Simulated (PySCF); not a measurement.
**[PH2]− (phosphanide) at 3 levels**

We compute a comparison of 3 runs (UMP2/SBKJC, CCSDTQ/SBKJC, NEVPT2(8,6)/SBKJC) of [PH2]− (phosphanide). The job is set up through a Python script.

The results are computed with PySCF 2.14.0.

## (1) The system as given

The species is [PH2]− (3 atoms), meant as a singlet with charge -1. As SMILES, `[PH2-]`. One bond was lengthened or shortened from a relaxed shape.

Bond lengths: P1–H2 1.614 Å, P1–H3 1.345 Å. Angles: H2–P1–H3 91.0°.

## (2) The energy at UMP2/SBKJC (core potential) (run 1)

File input.xyz:

```xyz
3

P      0.577587    -0.550345     0.261034
H      0.105590     0.990220     0.165130
H     -0.525833    -0.953415    -0.394196
```

File job.py:

```python
from pyscf import gto, scf, mp

molecule = gto.Mole()
molecule.atom = 'input.xyz'
molecule.verbose = 3
molecule.basis = 'sbkjc'
molecule.max_memory = 1860
molecule.spin = 0
molecule.charge = -1
molecule.ecp = {'P': 'sbkjc'}
molecule.build()

myscf = scf.UHF(molecule)
myscf.conv_tol = 1e-10
myscf.kernel()
if not myscf.converged:
    myscf = myscf.newton().run(myscf.mo_coeff, myscf.mo_occ)
for _ in range(3):
    mo, _, stable, _ = myscf.stability(return_status=True)
    if stable:
        break
    myscf.kernel(myscf.make_rdm1(mo, myscf.mo_occ))

pt = mp.MP2(myscf).run()
etot = pt.e_tot
print(f'total energy: {etot:.8f} hartree')
```

Command:

```sh
$ OMP_NUM_THREADS=1 python job.py
```

The program printed:

```text
converged SCF energy = -7.43042389661921  <S^2> = 3.9097614e-12  2S+1 = 1
<class 'pyscf.scf.uhf.UHF'> wavefunction is stable in the internal stability analysis
E(UMP2) = -7.48171268720006  E_corr = -0.0512887905808475
E(SCS-UMP2) = -7.48720547027389  E_corr = -0.0567815736546778
total energy: -7.48171269 hartree
```

Run time: 0.85 s. Hardware: 1 thread of Arm Neoverse V1, shared host; peak memory 0.12 GiB.

## (3) The energy at CCSDTQ/SBKJC (core potential) (run 2)

File start.xyz:

```xyz
3

P      0.577587    -0.550345     0.261034
H      0.105590     0.990220     0.165130
H     -0.525833    -0.953415    -0.394196
```

File calc.py:

```python
from pyscf import gto, cc

mol = gto.M(
    atom='start.xyz',
    verbose=3,
    ecp={'P': 'sbkjc'},
    max_memory=1860,
    basis='sbkjc',
    charge=-1,
)

mf = mol.RHF()
mf.conv_tol = 1e-10
mf.kernel()
if not mf.converged:
    mf = mf.newton().run(mf.mo_coeff, mf.mo_occ)

mycc = cc.CCSDTQ(mf)
mycc.kernel()
e_final = mycc.e_tot
print(f'total energy: {e_final:.8f} hartree')
```

Command:

```sh
$ OMP_NUM_THREADS=1 python calc.py
```

The program printed:

```text
converged SCF energy = -7.43042389661958
_make_eris_incore_RCCSDTQ

WARN: A large `blksize` is being used, which may cause large memory consumption
      for storing contraction intermediates. If memory is sufficient, consider using
      `pyscf.cc.rccsdtq_highm.RCCSDTQ` instead.

RCCSDTQ converged
E(RCCSDTQ) = -7.499401181802307   E_corr = -0.0689772851827265
E_corr(same-spin) = -0.00552452222705012
E_corr(oppo-spin) = -0.0634527629556764
total energy: -7.49940118 hartree
```

Run time: 20 s. Hardware: 1 thread of Arm Neoverse V1, shared host; peak memory 0.18 GiB.

## (4) The energy at NEVPT2(8,6)/SBKJC (core potential) (run 3)

File input.py:

```python
import numpy
from pyscf import gto, scf, mp, mcscf, mrpt

mol = gto.Mole()
mol.atom = '''
P    0.577587  -0.550345   0.261034
H    0.105590   0.990220   0.165130
H   -0.525833  -0.953415  -0.394196
'''
mol.ecp = {'P': 'sbkjc'}
mol.verbose = 4
mol.basis = 'sbkjc'
mol.max_memory = 1860
mol.charge = -1
mol.spin = 0
mol.build()

mf = mol.RHF()
mf.conv_tol = 1e-10
mf.kernel()
if not mf.converged:
    mf = mf.newton().run(mf.mo_coeff, mf.mo_occ)

pt = mp.MP2(scf.addons.convert_to_uhf(mf)).run()
noons, natorbs = mcscf.addons.make_natural_orbitals(pt)
print('natural occupations', numpy.round(noons[:40], 4))
cas = mcscf.CASSCF(mf, 6, 8)
cas.fix_spin_(ss=0.0)
cas.natorb = True
cas.kernel(natorbs)
e_pt2 = mrpt.NEVPT(cas).kernel()
energy = cas.e_tot + e_pt2
print('Final energy', energy)
```

Command:

```sh
$ OMP_NUM_THREADS=1 python input.py
```

The program printed:

```text
PySCF version 2.14.0

[INPUT] num. atoms = 3
[INPUT] num. electrons = 8
[INPUT] charge = -1
[INPUT] spin (= nelec alpha-beta = 2S) = 0
[INPUT] symmetry False subgroup None
[INPUT] Mole.unit = angstrom
[INPUT] Symbol           X                Y                Z      unit          X                Y                Z       unit  Magmom
[INPUT]  1 P      0.577587000000  -0.550345000000   0.261034000000 AA    1.091481243109  -1.040001324024   0.493282769200 Bohr   0.0
[INPUT]  2 H      0.105590000000   0.990220000000   0.165130000000 AA    0.199536181493   1.871244603067   0.312050474949 Bohr   0.0
[INPUT]  3 H     -0.525833000000  -0.953415000000  -0.394196000000 AA   -0.993680357258  -1.801693233052  -0.744922479399 Bohr   0.0

[... 42 lines left out ...]
converged SCF energy = -7.43042389661958
[... 32 lines left out ...]
sorting_mo_energy = False
[... 20 lines left out ...]
1-step CASSCF converged in   3 macro ( 25 JK   7 micro) steps
[... 2 lines left out ...]
Natural orbital (expansion on meta-Lowdin AOs) in CAS space
[... 32 lines left out ...]
CASSCF energy = -7.46871353671003
[... 6 lines left out ...]
Natural orbital (expansion on meta-Lowdin AOs) in CAS space
[... 40 lines left out ...]
Nevpt2 Energy = -0.021861724224283
Final energy -7.490575260934309
```

Run time: 1.2 s. Hardware: 1 thread of Arm Neoverse V1, shared host; peak memory 0.12 GiB.

## (5) The series

| run | level | follow instability | frozen core orbitals | energy (Eh) | HOMO energy (eV) | LUMO energy (eV) | HOMO–LUMO gap (eV) | wall time |
| --- | --- | --- | --- | --- | --- | --- | --- | --- |
| 1 | UMP2/SBKJC (core potential) | yes | 0 | -7.481713 | -0.87 | 10.44 | 11.31 | 0.85 s |
| 2 | CCSDTQ/SBKJC (core potential) | – | 0 | -7.499401 | -0.87 | 10.44 | 11.31 | 20 s |
| 3 | NEVPT2(8,6)/SBKJC (core potential) | – | – | -7.490575 | -0.87 | 10.44 | 11.31 | 1.2 s |

## (6) What came out

| quantity | value |
| --- | --- |
| run 3: total energy | -7.49058 Eh |
| run 3: HOMO energy (Hartree–Fock orbitals) | -0.87 eV |
| run 3: LUMO energy (Hartree–Fock orbitals) | 10.44 eV |
| run 3: HOMO–LUMO gap (to an unbound level, set by the basis) | 11.31 eV |

All runs together took 22 s, the longest 20 s.
